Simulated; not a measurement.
The molecule BH, multiplicity 3 (not the ground state: that is measured with 2S+1 = 1).

The constants come from a fifth-degree fit in 1/R (seven points, main isotopes). In def2 and cc sets the state is the lowest found near the PBE0 minimum, followed along R.

Cores are frozen in the correlated methods.

Codes used: the program with Gaussian orbitals.

Energies at CCSD(T)/def2-TZVPP:

```tsv
R (Å)	E (hartree)
1.110201	-25.17923078
1.140045	-25.18131748
1.167501	-25.18234459
1.198539	-25.18262045
1.229577	-25.18209341
1.265390	-25.18064973
1.307172	-25.17804422
```

Task: With a reduced mass of 0.9233 u, find the minimum, the force constant and the constants.

Result: A fifth-degree polynomial in 1/R puts the minimum at r_e = 1.1929 Å with force constant 374 N/m. Then ω_e = (1/2πc)√(k/μ) = 2621 cm⁻¹ and B_e = h/(8π²cμr_e²) = 12.83 cm⁻¹; the cubic and quartic terms give α_e = 0.42 and ω_e x_e = 55 cm⁻¹.
